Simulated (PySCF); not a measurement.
A molecule has these computed properties:

- highest occupied level (PBE/def2-TZVPD, PySCF; gas phase, geometry PBE0-D3(BJ)/def2-TZVP) = -13.64 eV
- orbital gap (B3LYP/def2-TZVPD, PySCF; gas phase, geometry PBE0-D3(BJ)/def2-TZVP) = 4.47 eV
- orbital gap (PBE/def2-TZVPD, PySCF; gas phase, geometry PBE0-D3(BJ)/def2-TZVP) = 2.73 eV
- highest occupied level (B3LYP/def2-TZVPD, PySCF; gas phase, geometry PBE0-D3(BJ)/def2-TZVP) = -14.72 eV
- mean static polarisability (PBE/def2-TZVPD, PySCF; gas phase, geometry PBE0-D3(BJ)/def2-TZVP) = 36.4 bohr³
- mean static polarisability (B3LYP/def2-TZVPD, PySCF; gas phase, geometry PBE0-D3(BJ)/def2-TZVP) = 36.1 bohr³

**Question.** Which substance is it?
(A) O2Ti (SMILES [O]=[Ti]=[O])
(B) ClOTi+ (SMILES [O]=[Ti+][Cl])
(C) C2H4O2 (SMILES COC=O)
(D) H4O2Ti (SMILES [OH][TiH2][OH])

**Answer.** B, ClOTi+ (SMILES [O]=[Ti+][Cl]). The others differ: O2Ti (SMILES [O]=[Ti]=[O]) has highest occupied level -7.13 eV (B3LYP/def2-TZVPD, PySCF; gas phase, geometry TPSSh-D3(BJ)/def2-TZVP) and orbital gap 3.84 eV (B3LYP/def2-TZVPD, PySCF; gas phase, geometry TPSSh-D3(BJ)/def2-TZVP); C2H4O2 (SMILES COC=O) has highest occupied level -8.15 eV (B3LYP/def2-TZVPD, PySCF; gas phase, geometry ωB97X-D3(BJ)/def2-SVP) and orbital gap 7.73 eV (B3LYP/def2-TZVPD, PySCF; gas phase, geometry ωB97X-D3(BJ)/def2-SVP); H4O2Ti (SMILES [OH][TiH2][OH]) has highest occupied level -6.69 eV (PBE/def2-TZVPD, PySCF; gas phase, geometry B3LYP-D3(BJ)/def2-TZVP) and highest occupied level -7.99 eV (B3LYP/def2-TZVPD, PySCF; gas phase, geometry B3LYP-D3(BJ)/def2-TZVP).
